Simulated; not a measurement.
Nudged elastic band run: C₂H₇B

The input (input.yaml):

```yaml
crystal:
  periodic: [false, false, false]
  atoms:
    - { symbol: C, position_ang: [-0.946958, 0.838258, -0.58125] }
    - { symbol: B, position_ang: [0.098406, -0.317144, -0.434111] }
    - { symbol: C, position_ang: [0.902256, -0.645538, 0.868075] }
    - { symbol: H, position_ang: [-1.917037, 0.419001, -0.887741] }
    - { symbol: H, position_ang: [-0.658928, 1.497272, -1.413595] }
    - { symbol: H, position_ang: [-1.100099, 1.451515, 0.312767] }
    - { symbol: H, position_ang: [0.302832, -1.008365, -1.40273] }
    - { symbol: H, position_ang: [0.74398, -1.696265, 1.15196] }
    - { symbol: H, position_ang: [0.678431, -0.011357, 1.732122] }
    - { symbol: H, position_ang: [1.980317, -0.578578, 0.657404] }
magnetization:
  spin_polarized: true
basis:
  gaussian: { orbitals: "6-31G*" }
hamiltonian:
  xc: pbe0
  dispersion: d4
neb:
  order_check: false
  images: 5
  f_tol: 0.2
  max_iterations: 60
  final_atoms:
    - { symbol: C, position_ang: [-0.88369568, 0.87450165, -0.60503847] }
    - { symbol: B, position_ang: [0.10871517, -0.32655331, -0.45664122] }
    - { symbol: C, position_ang: [0.84225818, -0.69095597, 0.87682934] }
    - { symbol: H, position_ang: [-1.89730659, 0.43661644, -0.6184986] }
    - { symbol: H, position_ang: [-0.78822953, 1.3994185, -1.56323668] }
    - { symbol: H, position_ang: [-0.85987622, 1.60017702, 0.21530344] }
    - { symbol: H, position_ang: [0.31814281, -1.01396555, -1.42637178] }
    - { symbol: H, position_ang: [0.8984293, -1.77136351, 1.05508724] }
    - { symbol: H, position_ang: [0.45475894, -0.19165794, 1.77140976] }
    - { symbol: H, position_ang: [1.89000363, -0.36741833, 0.75405798] }
  initial_path:
    images:
      - { positions_ang: [[-0.946958, 0.838258, -0.58125], [0.098406, -0.317144, -0.434111], [0.902256, -0.645538, 0.868075], [-1.917037, 0.419001, -0.887741], [-0.658928, 1.497272, -1.413595], [-1.100099, 1.451515, 0.312767], [0.302832, -1.008365, -1.40273], [0.74398, -1.696265, 1.15196], [0.678431, -0.011357, 1.732122], [1.980317, -0.578578, 0.657404]] }
      - { positions_ang: [[-0.93220233, 0.88354874, -0.57471306], [0.06660838, -0.29468717, -0.46150769], [0.85862937, -0.63813976, 0.8431185], [-1.75601185, 0.1557138, -0.81441838], [-0.63493412, 1.56792845, -1.40174664], [-1.05076164, 1.49035056, 0.3425117], [0.25298358, -0.98012639, -1.42631011], [0.67644506, -1.67375737, 1.14471278], [0.65045608, 0.03077038, 1.70770713], [1.95198747, -0.59280223, 0.64354677]] }
      - { positions_ang: [[-0.91744667, 0.92883948, -0.56817611], [0.03481077, -0.27223034, -0.48890438], [0.81500274, -0.63074151, 0.818162], [-1.59498671, -0.10757339, -0.74109576], [-0.61094024, 1.63858489, -1.38989829], [-1.00142429, 1.52918611, 0.3722564], [0.20313516, -0.95188778, -1.44989023], [0.60891013, -1.65124975, 1.13746557], [0.62248116, 0.07289775, 1.68329225], [1.92365794, -0.60702646, 0.62968954]] }
      - { positions_ang: [[-0.902691, 0.97413022, -0.56163917], [0.00301315, -0.24977351, -0.51630106], [0.77137611, -0.62334327, 0.7932055], [-1.43396156, -0.37086059, -0.66777314], [-0.58694636, 1.70924134, -1.37804993], [-0.95208693, 1.56802167, 0.40200109], [0.15328674, -0.92364917, -1.47347034], [0.54137519, -1.62874212, 1.13021835], [0.59450624, 0.11502513, 1.65887738], [1.89532842, -0.6212507, 0.61583231]] }
      - { positions_ang: [[-0.89635923, 0.9409207, -0.5761056], [0.03824715, -0.27536678, -0.49641445], [0.79500347, -0.64588084, 0.82108012], [-1.5884099, -0.10170158, -0.6513483], [-0.65404075, 1.60596706, -1.43977885], [-0.92135003, 1.57874012, 0.33976854], [0.20823876, -0.95375463, -1.45777082], [0.66039323, -1.67628259, 1.10517465], [0.5479238, 0.01279744, 1.69638817], [1.89355349, -0.53663991, 0.66190753]] }
      - { positions_ang: [[-0.89002746, 0.90771118, -0.59057204], [0.07348116, -0.30096004, -0.47652783], [0.81863082, -0.66841841, 0.84895473], [-1.74285824, 0.16745743, -0.63492345], [-0.72113514, 1.50269278, -1.50150777], [-0.89061312, 1.58945857, 0.27753599], [0.26319078, -0.98386009, -1.4420713], [0.77941127, -1.72382305, 1.08013094], [0.50134137, -0.08943025, 1.73389897], [1.89177856, -0.45202912, 0.70798276]] }
      - { positions_ang: [[-0.88369568, 0.87450165, -0.60503847], [0.10871517, -0.32655331, -0.45664122], [0.84225818, -0.69095597, 0.87682934], [-1.89730659, 0.43661644, -0.6184986], [-0.78822953, 1.3994185, -1.56323668], [-0.85987622, 1.60017702, 0.21530344], [0.31814281, -1.01396555, -1.42637178], [0.8984293, -1.77136351, 1.05508724], [0.45475894, -0.19165794, 1.77140976], [1.89000363, -0.36741833, 0.75405798]] }
```

Launched with:

```bash
$ dft run input.yaml --threads 1 --pin off --max-ram 2048MiB --backend cpu --events-out ev --progress --plain --runs-dir out
```

Output, in part (warnings, iteration lines, the closing report on the highest movable image, with atoms numbered from 0):

```
NEB end point (image 0): max|allowed force component| = 1.272e-2 eV/Å (the criterion of neb.relax_end_points is 4.000e-2)
NEB end point (image 6): max|allowed force component| = 1.713e-2 eV/Å (the criterion of neb.relax_end_points is 4.000e-2)
WARN: NEB: the barrier is in doubt: the path turns back at the climbing image. Check it with more images (neb.images), a lower neb.f_tol or relaxed end points
NEB iter   1: max|band force component| = 3.413e0 eV/Å  barrier→ = 2.4947 eV  barrier← = 2.4968 eV  Δτ_max = 0.2000 Å  (172 SCF iters)
NEB iter   2: max|band force component| = 2.825e0 eV/Å  barrier→ = 1.0698 eV  barrier← = 1.0720 eV  Δτ_max = 0.2000 Å  (139 SCF iters)
NEB iter   3: max|band force component| = 1.969e0 eV/Å  barrier→ = 0.5425 eV  barrier← = 0.5446 eV  Δτ_max = 0.1973 Å  (138 SCF iters)
NEB iter   4: max|band force component| = 8.985e-1 eV/Å  barrier→ = 0.2327 eV  barrier← = 0.2348 eV  Δτ_max = 0.1906 Å  (127 SCF iters)
NEB iter   5: max|band force component| = 6.737e-1 eV/Å  barrier→ = 0.0738 eV  barrier← = 0.0759 eV  Δτ_max = 0.1988 Å  (129 SCF iters)
NEB iter   6: max|band force component| = 3.238e-1 eV/Å  barrier→ = 0.0091 eV  barrier← = 0.0113 eV  CI = image 2  Δτ_max = 0.1169 Å  (125 SCF iters)
NEB iter   7: max|band force component| = 3.067e-1 eV/Å  barrier→ = 0.0058 eV  barrier← = 0.0079 eV  CI = image 3  Δτ_max = 0.1567 Å  (118 SCF iters)
NEB iter   8: max|band force component| = 1.369e-1 eV/Å  barrier→ = 0.0034 eV  barrier← = 0.0055 eV  CI = image 3  Δτ_max = 0.0000 Å  (244 SCF iters)
Total energy: -2860.72489865 eV, -105.1297009564 hartree
Atom 0 at    -0.933943     0.849962    -0.572433 Å, force     0.033784     0.036657     0.003181 eV/Å
Atom 1 at     0.192382    -0.233888    -0.485818 Å, force     0.066683     0.068568    -0.025530 eV/Å
Atom 2 at     0.898255    -0.657751     0.846231 Å, force    -0.073188    -0.023061     0.013057 eV/Å
Atom 3 at    -1.891752     0.304726    -0.582442 Å, force    -0.043001    -0.020524    -0.001593 eV/Å
Atom 4 at    -0.918662     1.418231    -1.510391 Å, force     0.006694    -0.013268     0.019889 eV/Å
Atom 5 at    -0.970245     1.543493     0.275259 Å, force    -0.011202    -0.014946    -0.011417 eV/Å
Atom 6 at     0.494873    -0.821941    -1.495553 Å, force    -0.018958    -0.029753     0.010768 eV/Å
Atom 7 at     0.527671    -1.665186     1.099328 Å, force     0.022297     0.001350     0.017670 eV/Å
Atom 8 at     0.703246    -0.006665     1.705412 Å, force     0.013714    -0.012862    -0.010937 eV/Å
Atom 9 at     1.981375    -0.782182     0.723309 Å, force     0.003176     0.007840    -0.015087 eV/Å
Dipole moment:    -0.049167     0.010288     0.080924 e Å
```

The run converged. The threshold of 0.2 eV/Å is loose, so the images may lie well off the minimum-energy path. The top lies less than 8 meV above the higher end, about what the thresholds resolve: that end is a shoulder or a very shallow well. Another band between the same ends (5 images) ends at a top of the same energy, where a vibrational analysis finds no clearly imaginary modes.

Final band:

| image | path coordinate (Å) | energy (eV) |
| --- | --- | --- |
| 0 | 0.00 | 0.000 |
| 1 | 0.34 | 0.000 |
| 2 | 0.67 | 0.003 |
| 3 | 1.00 | 0.003 |
| 4 | 1.27 | 0.002 |
| 5 | 1.54 | -0.001 |
| 6 | 1.81 | -0.002 |

Run time: 63 s on 1 thread of Intel(R) Xeon(R) 6975P-C (Granite Rapids), on a shared host, peak memory 0.15 GiB.
